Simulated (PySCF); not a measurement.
**PHF2 (difluorophosphine) at wB97X-V/STO-6G**

What is the vertical singlet–triplet gap of PHF2 (difluorophosphine) at wB97X-V/STO-6G? The job is set up through a Python script.

The results are computed with PySCF 2.14.0.

12 further runs of the same task are left out: 6 that didn't finish, 6 set aside as unsound or not needed.

## Step 1: The system as given

PHF2 has 4 atoms, charge 0, and is taken as a singlet. As SMILES, `FPF`. The shape is that of a GFN2-xTB optimisation.

Bond lengths: F1–P2 1.617 Å, P2–F3 1.617 Å, P2–H4 1.418 Å. Angles: F1–P2–F3 94.7°, F1–P2–H4 92.6°, F3–P2–H4 92.6°.

## Step 2: A single-point energy at wB97X-V/STO-6G

The input, job.py:

```python
from pyscf import gto, dft

mol = gto.M(
    atom='''
F      2.268994     1.141168    -0.461188
P     -0.039306    -0.818289    -0.869274
F     -2.224510     1.257575    -0.369706
H     -0.005178    -1.580454     1.700168
''',
    spin=0,
    verbose=4,
    charge=0,
    basis='sto-6g',
    max_memory=1860,
    unit='bohr',
)

mf = dft.RKS(mol, xc='wb97x-v')
mf.grids.level = 5
mf.conv_tol = 1e-10
mf.nlcgrids.level = 1
mf.kernel()
if not mf.converged:
    mf = mf.newton().run(mf.mo_coeff, mf.mo_occ)

etot = mf.e_tot
print('E(%s) = %.9f' % ('WB97X-V', etot))
```

On the command line:

```bash
$ OMP_NUM_THREADS=1 python job.py
```

The log of the run:

```text
PySCF version 2.14.0

[INPUT] num. atoms = 4
[INPUT] num. electrons = 34
[INPUT] charge = 0
[INPUT] spin (= nelec alpha-beta = 2S) = 0
[INPUT] symmetry False subgroup None
[INPUT] Mole.unit = bohr
[INPUT] Symbol           X                Y                Z      unit          X                Y                Z       unit  Magmom
[INPUT]  1 F      1.200699916514   0.603880099431  -0.244050179550 AA    2.268994000000   1.141168000000  -0.461188000000 Bohr   0.0
[INPUT]  2 P     -0.020799839452  -0.433019890747  -0.459999990845 AA   -0.039306000000  -0.818289000000  -0.869274000000 Bohr   0.0
[INPUT]  3 F     -1.177159997464   0.665480031023  -0.195639989940 AA   -2.224510000000   1.257575000000  -0.369706000000 Bohr   0.0
[INPUT]  4 H     -0.002740079598  -0.836340239707   0.899690160335 AA   -0.005178000000  -1.580454000000   1.700168000000 Bohr   0.0

[... 69 lines left out ...]
converged SCF energy = -539.252037937972
E(WB97X-V) = -539.252037938
```

Run time: 16 s. Hardware: 1 thread of Arm Neoverse V2, shared host; peak memory 0.2 GiB.

## Step 3: The triplet, same level

The input, start.xyz:

```xyz
4

F      1.200700     0.603880    -0.244050
P     -0.020800    -0.433020    -0.460000
F     -1.177160     0.665480    -0.195640
H     -0.002740    -0.836340     0.899690
```

The input, run.py:

```python
from pyscf import gto, dft

system = gto.M(
    atom='start.xyz',
    basis='sto-6g',
    charge=0,
    max_memory=1860,
    spin=2,
    verbose=3,
)

mf = dft.UKS(system, xc='wb97x-v')
mf.grids.level = 5
mf.conv_tol = 1e-10
mf.nlcgrids.level = 1
mf.kernel()
if not mf.converged:
    mf = mf.newton().run(mf.mo_coeff, mf.mo_occ)

e_final = mf.e_tot
print('E(%s) = %.9f' % ('WB97X-V', e_final))
```

On the command line:

```bash
$ OMP_NUM_THREADS=1 python run.py
```

The log of the run:

```text
WARN: HOMO 0.099398435579015 >= LUMO -0.28434006730853

WARN: HOMO 0.056846396608325 >= LUMO 0.0453319515527587

converged SCF energy = -538.995117751049  <S^2> = 2.0029652  2S+1 = 3.0019762
E(WB97X-V) = -538.995117751
```

Run time: 31 s. Hardware: 1 thread of Arm Neoverse V2, shared host; peak memory 0.21 GiB.

## Step 4: Outcome

At wB97X-V/STO-6G:

```
                                        quantity          value
                           singlet: total energy  -539.25204 Eh
                          singlet: dipole moment         0.95 D
                            singlet: HOMO energy       -6.45 eV
                            singlet: LUMO energy        8.27 eV
                          singlet: HOMO–LUMO gap       14.72 eV
                           triplet: total energy  -538.99512 Eh
                          triplet: dipole moment         0.71 D
     triplet: HOMO energy (highest over α and β)        0.63 eV
      triplet: LUMO energy (lowest over α and β)        1.39 eV
                                   triplet: ⟨S²⟩          2.003
vertical energy of the triplet above the singlet       6.991 eV
```

What this shows: At this shape the triplet lies 6.99 eV (161 kcal/mol) above the singlet. In a minimal basis such a difference can be off by several eV, whatever the method. Mulliken charges (singlet) run from -0.24 on F1 to +0.61 on P2. Mulliken charges (triplet) run from -0.18 on F3 to +0.46 on P2.
